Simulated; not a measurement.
Rock-salt TiN was calculated with LDA (plane waves, PAW).

Numerical settings: plane-wave cutoff 520 eV, 16×16×16 k mesh, Fermi–Dirac smearing 0.1 eV, perturbation theory, no spin polarisation, scalar-relativistic PAW data made under PBE.

Cell (measured lattice):

Space group Fm-3m (No. 225); a = 4.235 Å, b = 4.235 Å, c = 4.235 Å, α = 90.00°, β = 90.00°, γ = 90.00°

```
atom  site  symmetry       x       y       z
----  ----  --------  ------  ------  ------
Ti      4a      m-3m  0.0000  0.0000  0.0000
N       4b      m-3m  0.5000  0.5000  0.5000
```
(The calculation used a cell of 2 atoms; values per cell refer to that cell.)

What does this level give for the zone-centre TO phonon frequency?


- zone-centre TO phonon frequency: 500 cm⁻¹

Note: the cell isn't this level's own, so it is under some stress, which shifts stiffness and frequencies.

It cost roughly 7 core-minutes of CPU time.

The program is a quantum-chemistry and plane-wave code.
